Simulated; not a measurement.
in.yaml

```yaml
crystal:
  periodic: [false, false, false]
  atoms:
    - {symbol: Si, position_ang: [0.000000, 0.000000, 0.000000]}
    - {symbol: N, position_ang: [0.000000, 0.000000, 3.468000]}
basis:
  gaussian: {orbitals: 6-31G}
magnetization: {spin_polarized: false, initial_magnetization: 3}
correlation: {method: fic_mrcisd_q, electrons: outside_noble_gas, active_space: {window: {electrons: 5, orbitals: 5}, places: [1, 2]}}
scf: {lower_state_search: light}
```

```sh
$ dft run in.yaml --threads 1 --pin off --events-out ev --progress --plain --max-ram 2393MiB
```

**Question.** What does the program do with this input?

**Answer.** Refused. The input was made wrong on purpose (two definitions of the active space), so the run isn't a sound calculation of what was asked.
```
Error: invalid value for `correlation.active_space`: name one of window, places and ras
```

Cost: the calculation behind this (2 atoms in its input) lasted 0.03 s of wall time on one thread of Arm Neoverse V1. The host was shared, and the program was a development build.
